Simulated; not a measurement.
Starting geometry of a relaxation: C2F4 (intended: SMILES FC(F)=C(F)F), every atom displaced at random, sigma 0.10 A.

```xyz
6

F     -1.6896    -0.4443     0.8842
C     -0.5608    -0.0685     0.1488
F     -1.1596     0.7235    -1.0784
C      0.8258    -0.1294    -0.0040
F      1.4234     0.4039    -0.8274
F      1.1609    -0.4853     0.8769
```
Charge 0, spin multiplicity 1.

Calculation: PBE0-D3(BJ)/def2-TZVP, restricted.

After 7 energy evaluations the energy has fallen by 182.7 kcal/mol and the intended bonds are there. The end point (D2h): minimum.

Final geometry:
```xyz
6

F     -1.4830    -0.4150     0.8561
C     -0.6560     0.0580    -0.0437
F     -1.2616     0.6577    -1.0392
C      0.6560    -0.0581     0.0438
F      1.4829     0.4150    -0.8560
F      1.2617    -0.6577     1.0392
```

Bonds are judged by distance (1.2 times the sum of covalent radii, 1.32 for bridging hydrogen, 1.5 where pieces are held stiffly; atoms across a flat four-ring of two O, N, S or halogen bridges, and doubly bridged s-block atoms, are not joined).

The first relaxation and Hessian took about 4 core-minutes (a rough figure).
